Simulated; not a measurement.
One start relaxed at several levels (unnamed code in def2-TZVP; correlated levels with the program's default frozen cores; the program runs unrestricted): S2, multiplicity 3.

```xyz
2

S      0.7858    -0.0171     0.0173
S     -0.7858     0.0171    -0.0173
```
Charge 0, spin multiplicity 3.

CCSD(T) started from a stationary point reached with PBE0/def2-TZVP. Bonds are judged by distance (1.2 times the sum of covalent radii, 1.32 for bridging hydrogen, 1.5 where pieces are held stiffly; atoms across a flat four-ring of two O, N, S or halogen bridges, and doubly bridged s-block atoms, are not joined).

The multiplicity alone is fixed; the levels may sit in different spatial states.

```csv
level,first stationary point,lowering from it (kcal/mol),final structure,point group,S–S bonds (Å),lowest mode (cm⁻¹),"rough cost (core-s, shared machine)"
PBE,minimum,0.0,same bonds,D∞h,1.912,701,10
r2SCAN,minimum,0.0,same bonds,D∞h,1.896,731,20
B3LYP (VWN5),minimum,0.0,same bonds,D∞h,1.904,714,20
PBE0,minimum,0.0,same bonds,D∞h,1.886,752,10
CCSD(T),minimum,0.0,same bonds,D∞h,___,___,100 (from a pre-relaxed start)
```

Estimate the withheld CCSD(T) entries.


- CCSD(T), S–S bonds (Å): 1.906
- CCSD(T), lowest mode (cm⁻¹): 715

No other multiplicity that converged ends lower.
PBE: At the end point <S²> = 2.00.
r2SCAN, B3LYP (VWN5), PBE0: At the end point <S²> = 2.01.
CCSD(T): At the end point <S²> of the reference = 2.06.
